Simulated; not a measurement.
`C=C(Cl)C(C)=O` → `ClC1=CCOC1`  (isomerisation)

Computed with an electronic-structure code on PBE0-D4/def2-TZVP structures; ΔE is electronic, products minus reactants. CCSD(T)/CBS adds triple-zeta CCSD(T) − MP2 to the extrapolated MP2 energy (def2 sets, frozen cores). Functionals use def2-TZVPP. One conformer a species, not always the lowest.

`C=C(Cl)C(C)=O`:

Z-matrix (Å, degrees):
```
C
C 1 1.506
H 1 1.088 2 108.3
H 1 1.092 2 111.0 3 -120.1
H 1 1.092 2 111.0 3 120.1
C 2 1.499 1 117.5 3 179.9
O 2 1.204 1 121.8 3 -0.1
Cl 6 1.719 2 115.0 1 -180.0
C 6 1.329 2 123.9 1 0.0
H 9 1.082 6 120.4 2 -0.0
H 9 1.082 6 121.6 2 180.0
```

`ClC1=CCOC1`:

Cartesian coordinates in Å:
```
Cl -1.985 -1.751 0.721
C -0.730 -0.677 0.291
C 0.533 -0.698 0.682
C 1.245 0.443 0.038
O 0.265 1.113 -0.745
C -0.984 0.464 -0.639
H 0.993 -1.411 1.351
H 1.666 1.141 0.775
H 2.068 0.108 -0.608
H -1.326 0.117 -1.624
H -1.744 1.151 -0.243
```

Problem. Is it downhill or uphill in electronic energy at CCSD(T)/CBS, and by how much? (An estimate is asked.)

Solution. Computed: Uphill: ΔE = +0.37 eV.

Problem. What do these levels give: ωB97M-V, B2PLYP, PBE0, CCSD/def2-TZVPP, HF/def2-QZVPP, HF/CBS(def2)? (An estimate is asked.)

Solution. Computed: ωB97M-V 0.35, B2PLYP 0.45, PBE0 0.26, CCSD/def2-TZVPP 0.34, HF/def2-QZVPP 0.39, HF/CBS(def2) 0.39 eV.

Largest T1 diagnostic among the species: 0.013.

From PBE to PBE0 (25 % exact exchange), in def2-TZVPP and without D4, ΔE moves by −0.14 eV.

Wall-clock times of runs on species here (11 atoms): PBE0-D4/def2-TZVPP single point (2 runs), 3.1 s each; wB97M-V/def2-TZVPP single point (2 runs), 12 s each; PBE0-D4/def2-TZVP relaxation (2 runs), 24 to 26 s each; MP2/def2-QZVPP single point (2 runs), 27 to 30 s each; CCSD(T)/def2-TZVPP single point (2 runs), 3.9 min each. They ran on 4 threads of Arm Neoverse V2. The hosts were shared with other jobs. The program was a development build.
